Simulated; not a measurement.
# Strength of the O–Si bond: SiH2(OH)(SiH3) → SiH3(SiH2) + OH

Species: SiH2(OH)(SiH3) (disilanol), singlet; SiH3(SiH2), doublet; OH, doublet. 

Shapes, held fixed at every level: PBE0-D4/def2-TZVP. Flexible molecules stand in one conformer, not always the lowest. Programs: an electronic-structure code. The zero-point and thermal change to 298 K, harmonic and unscaled (PBE0-D4/def2-TZVP), is -14.6 kJ/mol.

Task: Estimate ΔH(298 K) of this reaction.

Result: The highest level, CCSD(T)/CBS estimate, gives ΔH(298 K) = +501.3 kJ/mol; the levels span +463.4 to +516.0. The column of differences is taken from that level and isn't an error. No measured value is set beside it here. Open shells run unrestricted unless RO is named. The CBS estimate extrapolates MP2 from def2-TZVPP and def2-QZVPP and adds CCSD(T) − MP2 in the triple-zeta set, cores frozen. Core time is wall time times threads, on shared x86 and Arm servers, and rough.

| level | kind | ΔH(298 K) (kJ/mol) | less CCSD(T)/CBS estimate | core time (sum over the molecules) |
| --- | --- | --- | --- | --- |
| BHLYP-D4/def2-TZVPP | global hybrid | +465.4 | -35.9 | 14 s |
| r2SCAN0-D4/def2-TZVPP | global hybrid | +463.4 | -37.9 | 25 s |
| wB97M-V/def2-TZVPP | range-separated hybrid | +498.0 | -3.3 | 51 s |
| B2PLYP/def2-TZVPP | double hybrid | +486.4 | -14.9 | 21 s |
| MP2/def2-SVP | perturbation theory | +477.7 | -23.6 | – |
| MP2/def2-TZVPP | perturbation theory | +516.0 | +14.7 | – |
| CCSD(T)/CBS estimate | coupled cluster or CI | +501.3 | 0.0 | 3.4 min |

Timing: 21 of the runs behind this (inputs of 2 to 9 atoms) took 0.45 to 85 s of wall time each (median 2.7 s), on 2 threads of AMD EPYC 7R13 (where recorded), plus one NVIDIA H100 GPU for one of the runs. Of these: CCSD(T)/def2-SVP single point (3 runs), 0.45 to 2 s each on 2 threads; PBE0-D4/def2-TZVP vibrational analysis (3 runs), 2.7 to 85 s each on 2 threads. Each time covers all that its run computed. Some hosts and some GPUs were shared with other jobs. The program was a development build.
